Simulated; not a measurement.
Results of r²SCAN+rVV10 (PAW) for TaNO (P2₁/c, No. 14).

Settings: plane-wave cutoff 560 eV, 8×8×8 k mesh, Fermi–Dirac smearing 0.01 eV, scalar-relativistic PAW data made under PBE.

Cell (relaxed at this level):

```yaml
crystal:
  lattice:
    - [4.95746, 0.00000, -0.00132]
    - [0.00000, 5.02763, 0.00000]
    - [-0.86029, 0.00000, 5.10252]
  atoms:
    - { symbol: Ta, position: [0.29321, 0.45489, 0.71594] }
    - { symbol: Ta, position: [0.70679, 0.54511, 0.28406] }
    - { symbol: Ta, position: [0.70679, 0.95489, 0.78406] }
    - { symbol: Ta, position: [0.29321, 0.04511, 0.21594] }
    - { symbol: N, position: [0.44315, 0.74391, 0.97960] }
    - { symbol: N, position: [0.55685, 0.25609, 0.02040] }
    - { symbol: N, position: [0.55685, 0.24391, 0.52040] }
    - { symbol: N, position: [0.44315, 0.75609, 0.47960] }
    - { symbol: O, position: [0.06256, 0.32673, 0.34592] }
    - { symbol: O, position: [0.93744, 0.67327, 0.65408] }
    - { symbol: O, position: [0.93744, 0.82673, 0.15408] }
    - { symbol: O, position: [0.06256, 0.17327, 0.84592] }
```

Problem. Estimate the band gap and smallest direct gap on the k points sampled that the calculation returns.

Solution. 
- band gap: 2.32 eV
- smallest direct gap on the k points sampled: 2.55 eV

Spin–orbit coupling is not included.

Computed values are for the static lattice.

The program is a first-principles code.
